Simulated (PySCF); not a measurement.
# [PH4]+ (phosphonium): QCISD(T)/STO-6G

What is the energy change on altering one bond length of [PH4]+ (phosphonium) at QCISD(T)/STO-6G? 

The calculation is run with PySCF 2.14.0.

15 further runs of the same task are left out: 2 that didn't finish, 13 set aside as unsound or not needed.

## 1. The structure to begin with

The species is [PH4]+ (5 atoms), meant as a singlet with charge +1. As SMILES, `[PH4+]`. The shape is that of a GFN2-xTB optimisation.

Bond lengths: P1–H2 1.375 Å, P1–H3 1.375 Å, P1–H4 1.375 Å, P1–H5 1.375 Å. Angles: H2–P1–H3 109.5°, H2–P1–H4 109.5°, H2–P1–H5 109.5°, H3–P1–H4 109.5°, H3–P1–H5 109.5°, H4–P1–H5 109.5°.

## 2. A single-point energy at QCISD(T)/STO-6G

Input file input.xyz:

```xyz
5

P     -0.000020     0.000000     0.000050
H      1.357460    -0.061330     0.210450
H     -0.617320    -1.016050     0.691010
H     -0.261860    -0.133750    -1.343340
H     -0.478250     1.211140     0.441830
```

Input file run.py:

```python
from pyscf import gto, scf, cc

mol = gto.M(
    atom='input.xyz',
    basis='sto-6g',
    max_memory=1860,
    spin=0,
    charge=1,
    verbose=3,
)

mf = scf.RHF(mol)
mf.conv_tol = 1e-10
mf.kernel()
if not mf.converged:
    mf = mf.newton().run(mf.mo_coeff, mf.mo_occ)

mycc = cc.QCISD(mf, frozen=5)
mycc.kernel()
e_t = mycc.qcisd_t()
e_final = mycc.e_tot + e_t
print('E = %.10f Eh' % e_final)
```

Started as:

```sh
$ OMP_NUM_THREADS=1 python run.py
```

Standard output:

```text
converged SCF energy = -341.662807871712
E(QCISD) = -341.7334160365817  E_corr = -0.07060816486978745
QCISD(T) correction = -0.000286446452543054
E = -341.7337024830 Eh
```

Run time: 0.64 s. Hardware: 1 thread of Arm Neoverse V1, shared host; peak memory 0.13 GiB.

## 3. The distorted shape at the same level

Input file job.py:

```python
from pyscf import gto, scf, cc

mol = gto.M(
    atom='''
P      0.052343     0.026747     0.268701
H      1.409823    -0.034583     0.479101
H     -0.564957    -0.989303     0.959661
H     -0.261860    -0.133750    -1.343340
H     -0.425887     1.237887     0.710481
''',
    charge=1,
    verbose=3,
    basis='sto-6g',
    max_memory=1860,
)

mf = scf.RHF(mol)
mf.conv_tol = 1e-10
mf.kernel()
if not mf.converged:
    mf = mf.newton().run(mf.mo_coeff, mf.mo_occ)

mycc = cc.QCISD(mf, frozen=5)
mycc.kernel()
e_t = mycc.qcisd_t()
etot = mycc.e_tot + e_t
print(f'total energy: {etot:.8f} hartree')
```

Started as:

```sh
$ OMP_NUM_THREADS=1 python job.py
```

Standard output:

```text
converged SCF energy = -341.630431774698
E(QCISD) = -341.7113948881319  E_corr = -0.08096311343441585
QCISD(T) correction = -0.000394946457096549
total energy: -341.71178983 hartree
```

Wall time 0.64 s (1 thread of Arm Neoverse V1, shared host); peak memory 0.13 GiB.

## 4. Outcome

At QCISD(T)/STO-6G, 5 core orbitals frozen:

```
                                                         quantity          value
                                        first shape: total energy  -341.73370 Eh
                 first shape: HOMO energy (Hartree–Fock orbitals)      -22.62 eV
                 first shape: LUMO energy (Hartree–Fock orbitals)        4.78 eV
               first shape: HOMO–LUMO gap (Hartree–Fock orbitals)       27.40 eV
         first shape: correlation energy (5 core orbitals frozen)      -70.9 mEh
                                      first shape: (T) correction      -0.29 mEh
                                       first shape: T1 diagnostic          0.001
                                    distorted shape: total energy  -341.71179 Eh
             distorted shape: HOMO energy (Hartree–Fock orbitals)      -20.62 eV
             distorted shape: LUMO energy (Hartree–Fock orbitals)        0.93 eV
           distorted shape: HOMO–LUMO gap (Hartree–Fock orbitals)       21.55 eV
     distorted shape: correlation energy (5 core orbitals frozen)      -81.4 mEh
                                  distorted shape: (T) correction      -0.39 mEh
                                   distorted shape: T1 diagnostic          0.004
energy change with the P1–H4 bond stretched from 1.375 to 1.650 Å       0.596 eV
```

What this shows: With the P1–H4 bond stretched from 1.375 to 1.650 Å the energy rises by 0.60 eV (57.5 kJ/mol). The first shape isn't relaxed at this level, so the change isn't measured from a minimum. The minimal basis adds a large error of its own. Mulliken charges (first shape) of the mean-field density run from +0.07 on H2 to +0.70 on P1. The triples (first shape) make up 0.4 % of the correlation energy. The triples (distorted shape) make up 0.5 % of the correlation energy.
